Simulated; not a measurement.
in.yaml

```yaml
crystal:
  periodic: [false, false, false]
  atoms:
    - {symbol: B, position_ang: [-0.000235, -0.216621, -0.738904]}
    - {symbol: Si, position_ang: [0.000057, -0.360027, 1.164652]}
    - {symbol: P, position_ang: [0.000067, -0.246140, -2.494670]}
    - {symbol: H, position_ang: [0.000110, 0.822787, 2.068922]}
basis:
  gaussian: {orbitals: cc-pVDZ}
total_charge: 1
magnetization: {spin_polarized: false, initial_magnetization: 4}
hamiltonian: {xc: {name: r2SCAN}, pseudopotentials: {relativity: none}}
correlation: {method: sc_nevpt2, electrons: outside_noble_gas, diis_vectors: 4}
scf: {omitted_lower_state_checks: [cluster_reference]}
```

```sh
$ dft run in.yaml --threads 1 --pin off --events-out ev --progress --plain --max-ram 2393MiB
```

(1) What does the program do with this input?

Results:

(1) Refused. The settings were drawn as a stress test.
```
Error: "diis_vectors" apply only to coupled cluster; leave them out
```

Time and hardware: the CCSD(T)/cc-pVDZ run behind this (4 atoms in its input) lasted 0.06 s of wall time on one thread of AMD EPYC. The host was shared, so the time is rough. The program was a development build.
